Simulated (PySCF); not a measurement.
Gas-phase reaction: 4 Al(CH₃)₂OH + C₄H₈ (1-butene) ⇌ 4 Al(CH₃)₃ + 4 O

Method: PySCF energies plus ideal-gas RRHO corrections (1 bar). S°(298 K) at PBE0/def2-TZVP differs from the NASA 1993 table for C₄H₈ (1-butene) (-15 J/mol/K); whether the harmonic model or the table's entry is off was not settled. † marks an energy on the PBE0/def2-TZVP geometry and frequencies; other levels use their own. 6-31G* has spherical d functions here. Open shells (unrestricted): O (multiplicity 3, electronic degeneracy 9); the rest are closed-shell singlets. Spin-orbit splitting is ignored; it lowers the true energy and changes the entropy of O. Methyl groups turn as free rotors in Al(CH₃)₂OH, Al(CH₃)₃. Al(CH₃)₂OH: computed as isolated molecules; such fragments, hydroxides, amides, oligomers or adducts are transient or little studied in the gas. The harmonic model lacks anharmonicity and excited electronic states, which grow with temperature; levels with a mode under 35 cm⁻¹ are left out. Internal rotation in C₄H₈ (1-butene) is treated as a harmonic vibration of one conformer, which makes the entropy rough.

ΔH° and ΔS° at 298 K: HF/6-31G* 1251 kJ, 366 J/K; PBE0/def2-SVP† 2146 kJ, 366 J/K; PBE0/def2-TZVP 2164 kJ, 366 J/K.

With the heat capacities included, give log10 K (1 bar) at 600, 800, 1000, 1200, 2000 K from HF/6-31G*, PBE0/def2-SVP†, PBE0/def2-TZVP.


```
T (K)  HF/6-31G*  PBE0/def2-SVP†  PBE0/def2-TZVP
-----  ---------  --------------  --------------
600        -89.6          -167.6          -169.1
800        -62.3          -120.8          -121.9
1000       -45.9           -92.7           -93.6
1200       -35.0           -74.0           -74.8
2000       -13.3           -36.6           -37.1
```
